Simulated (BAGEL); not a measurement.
# HF/STO-3G (density fitting with qzvpp-jkfit) run of C3H4FN (SMILES N#CCCF)

What is the vertical singlet–triplet gap of C3H4FN at HF/STO-3G (density fitting with qzvpp-jkfit)? 

The results are computed with BAGEL 1.2.2.

25 further runs of the same task are left out: 2 that didn't finish, 23 set aside as unsound or not needed.

### Step 1. The molecule

C3H4FN: 9 atoms, total charge 0, spin state singlet. As SMILES, `N#CCCF`. The shape is that of a GFN2-xTB optimisation. This is one conformer, not always the lowest.

Bond lengths: N1–C2 1.142 Å, C2–C3 1.440 Å, C3–C4 1.530 Å, C4–F5 1.370 Å, C3–H6 1.094 Å, C3–H7 1.094 Å, C4–H8 1.095 Å, C4–H9 1.095 Å. Some angles: N1–C2–C3 179.7°, C2–C3–C4 110.7°, C3–C4–F5 109.4°, C2–C3–H6 109.1°, C2–C3–H7 109.1°, C4–C3–H6 109.7°, C4–C3–H7 109.7°, C3–C4–H8 111.5°, C3–C4–H9 111.5°, F5–C4–H8 107.1°.

### Step 2. A single-point energy at HF/STO-3G (density fitting with qzvpp-jkfit)

input.json reads:

```json
{ "bagel" : [

{
  "title" : "molecule",
  "basis" : "sto-3g",
  "df_basis" : "qzvpp-jkfit",
  "angstrom" : true,
  "geometry" : [
    { "atom" : "N", "xyz" : [      -1.148140,       1.962970,       1.293650 ] },
    { "atom" : "C", "xyz" : [      -0.476170,       1.103940,       0.954330 ] },
    { "atom" : "C", "xyz" : [       0.368960,       0.021630,       0.519890 ] },
    { "atom" : "C", "xyz" : [      -0.085650,      -0.507720,      -0.841540 ] },
    { "atom" : "F", "xyz" : [       0.736810,      -1.532580,      -1.227670 ] },
    { "atom" : "H", "xyz" : [       1.400560,       0.379370,       0.451330 ] },
    { "atom" : "H", "xyz" : [       0.328700,      -0.782560,       1.260780 ] },
    { "atom" : "H", "xyz" : [      -1.103020,      -0.910350,      -0.796110 ] },
    { "atom" : "H", "xyz" : [      -0.022050,       0.265290,      -1.614670 ] }
  ]
},

{ "title" : "hf" },

{ "title" : "print", "file" : "orbitals.molden", "orbitals" : true }

]}
```

The run is started by

```sh
$ BAGEL_NUM_THREADS=1 BAGEL input.json > input.out
```

Output:

```text
* using 1 threads per process

  ===============================================================
  ===============================================================

  *** Geometry ***

  { "atom" : "N", "xyz" : [     -2.169670,      3.709476,      2.444644 ] },
  { "atom" : "C", "xyz" : [     -0.899831,      2.086144,      1.803422 ] },
  { "atom" : "C", "xyz" : [      0.697233,      0.040875,      0.982450 ] },
  { "atom" : "C", "xyz" : [     -0.161855,     -0.959452,     -1.590280 ] },
  { "atom" : "F", "xyz" : [      1.392369,     -2.896156,     -2.319960 ] },
  { "atom" : "H", "xyz" : [      2.646675,      0.716905,      0.852890 ] },
  { "atom" : "H", "xyz" : [      0.621153,     -1.478824,      2.382529 ] },
  { "atom" : "H", "xyz" : [     -2.084406,     -1.720312,     -1.504430 ] },
  { "atom" : "H", "xyz" : [     -0.041668,      0.501325,     -3.051284 ] },

  Number of auxiliary basis functions:      451

  Since a DF basis is specified, we compute 2- and 3-index integrals:
    o Being stored without compression. Storage requirement is 0.003 GB

  Number of basis functions:       29
  Number of electrons      :       38

    * METHOD: MOLECULE                             0.15

  *** RHF ***

  === Nuclear Repulsion ===
   152.9597143854

      * DIIS with orbital gradients will be used.

  === RHF iteration (sto-3g) ===
      0       -266.10172251          0.02946630           0.01
      1       -266.19528505          0.02347982           0.01
      2       -266.29091171          0.00265272           0.01
      3       -266.29292522          0.00061143           0.01
      4       -266.29312622          0.00011045           0.01
      5       -266.29313236          0.00001288           0.01
      6       -266.29313246          0.00000276           0.01
      7       -266.29313247          0.00000070           0.01
      8       -266.29313247          0.00000028           0.01
      9       -266.29313247          0.00000013           0.01
     10       -266.29313247          0.00000006           0.01
     11       -266.29313247          0.00000003           0.01
     12       -266.29313247          0.00000001           0.01
    * SCF iteration converged.

    * Permanent dipole moment:
           (   -0.427385,     0.561117,     0.235916) a.u.

    * METHOD: HF                                   0.24

    * METHOD: PRINT                                0.00

  ===============================================================
```

Run time: 0.53 s. Hardware: 1 thread of Arm Neoverse V1, shared host.

### Step 3. The triplet, same level

input.json reads:

```json
{ "bagel": [

{
  "title": "molecule",
  "basis": "sto-3g",
  "df_basis": "qzvpp-jkfit",
  "angstrom": true,
  "geometry": [
    { "atom": "N", "xyz": [      -1.148140,       1.962970,       1.293650 ] },
    { "atom": "C", "xyz": [      -0.476170,       1.103940,       0.954330 ] },
    { "atom": "C", "xyz": [       0.368960,       0.021630,       0.519890 ] },
    { "atom": "C", "xyz": [      -0.085650,      -0.507720,      -0.841540 ] },
    { "atom": "F", "xyz": [       0.736810,      -1.532580,      -1.227670 ] },
    { "atom": "H", "xyz": [       1.400560,       0.379370,       0.451330 ] },
    { "atom": "H", "xyz": [       0.328700,      -0.782560,       1.260780 ] },
    { "atom": "H", "xyz": [      -1.103020,      -0.910350,      -0.796110 ] },
    { "atom": "H", "xyz": [      -0.022050,       0.265290,      -1.614670 ] }
  ]
},

{ "title": "uhf", "charge": 0, "nopen": 2 },

{ "title": "print", "file": "orbitals.molden", "orbitals": true }

]}
```

The run is started by

```sh
$ BAGEL_NUM_THREADS=1 BAGEL input.json > input.out
```

Output:

```text
* using 1 threads per process

  ===============================================================
  ===============================================================

  *** Geometry ***

  { "atom" : "N", "xyz" : [     -2.169670,      3.709476,      2.444644 ] },
  { "atom" : "C", "xyz" : [     -0.899831,      2.086144,      1.803422 ] },
  { "atom" : "C", "xyz" : [      0.697233,      0.040875,      0.982450 ] },
  { "atom" : "C", "xyz" : [     -0.161855,     -0.959452,     -1.590280 ] },
  { "atom" : "F", "xyz" : [      1.392369,     -2.896156,     -2.319960 ] },
  { "atom" : "H", "xyz" : [      2.646675,      0.716905,      0.852890 ] },
  { "atom" : "H", "xyz" : [      0.621153,     -1.478824,      2.382529 ] },
  { "atom" : "H", "xyz" : [     -2.084406,     -1.720312,     -1.504430 ] },
  { "atom" : "H", "xyz" : [     -0.041668,      0.501325,     -3.051284 ] },

  Number of auxiliary basis functions:      451

  Since a DF basis is specified, we compute 2- and 3-index integrals:
    o Being stored without compression. Storage requirement is 0.003 GB

  Number of basis functions:       29
  Number of electrons      :       38

    * METHOD: MOLECULE                             0.15

  *** Open-shell HF ***

  === Nuclear Repulsion ===
   152.9597143854

      * DIIS with orbital gradients will be used.

  === UHF iteration (sto-3g) ===
      0       -265.68099356          0.05865609           0.03
      1       -265.91995292          0.03354358           0.03
      2       -266.02377631          0.01462672           0.03
      3       -266.04285780          0.00431999           0.03
      4       -266.04791352          0.00106662           0.03
      5       -266.04822105          0.00065978           0.03
      6       -266.04836867          0.00053735           0.03
      7       -266.04854563          0.00040501           0.03
      8       -266.04876346          0.00015729           0.03
      9       -266.04879882          0.00004800           0.03
     10       -266.04880259          0.00001220           0.03
     11       -266.04880289          0.00000403           0.03
     12       -266.04880296          0.00000145           0.03
     13       -266.04880298          0.00000082           0.03
     14       -266.04880299          0.00000056           0.03
     15       -266.04880300          0.00000041           0.03
     16       -266.04880301          0.00000028           0.03
     17       -266.04880301          0.00000016           0.03
     18       -266.04880301          0.00000012           0.03
     19       -266.04880301          0.00000011           0.03
     20       -266.04880301          0.00000011           0.03
     21       -266.04880301          0.00000011           0.03
     22       -266.04880301          0.00000011           0.03
     23       -266.04880301          0.00000011           0.03
     24       -266.04880301          0.00000011           0.03
     25       -266.04880301          0.00000011           0.03
     26       -266.04880301          0.00000011           0.03
[... 25 lines of this table left out ...]
     52       -266.04880301          0.00000011           0.03
     53       -266.04880301          0.00000011           0.03
     54       -266.04880301          0.00000011           0.03
     55       -266.04880301          0.00000011           0.03
     56       -266.04880301          0.00000009           0.03
     57       -266.04880301          0.00000008           0.03
     58       -266.04880301          0.00000007           0.03
     59       -266.04880301          0.00000006           0.03
     60       -266.04880301          0.00000005           0.03
     61       -266.04880302          0.00000003           0.03
     62       -266.04880302          0.00000002           0.03
     63       -266.04880302          0.00000001           0.03
     64       -266.04880302          0.00000001           0.03
    * SCF iteration converged.

    * S^2 (UHF) is 2.0121

    * Permanent dipole moment:
           (   -0.341765,     0.426172,     0.155669) a.u.

    * METHOD: UHF                                  1.89

    * METHOD: PRINT                                0.00

  ===============================================================
```

It took 2.1 s on 1 thread of Arm Neoverse V1, shared host.

### Step 4. Outcome

At HF/STO-3G (density fitting with qzvpp-jkfit):

| quantity | value |
| --- | --- |
| singlet: total energy | -266.29313 Eh |
| singlet: dipole moment | 1.89 D |
| singlet: HOMO energy | -10.95 eV |
| singlet: LUMO energy | 9.59 eV |
| singlet: HOMO–LUMO gap | 20.54 eV |
| triplet: total energy | -266.04880 Eh |
| triplet: dipole moment | 1.44 D |
| triplet: ⟨S²⟩ | 2.012 |
| vertical energy of the triplet above the singlet | 6.649 eV |

**Reading.** At this shape the triplet lies 6.65 eV (153 kcal/mol) above the singlet. In a minimal basis such a difference can be off by several eV, whatever the method.
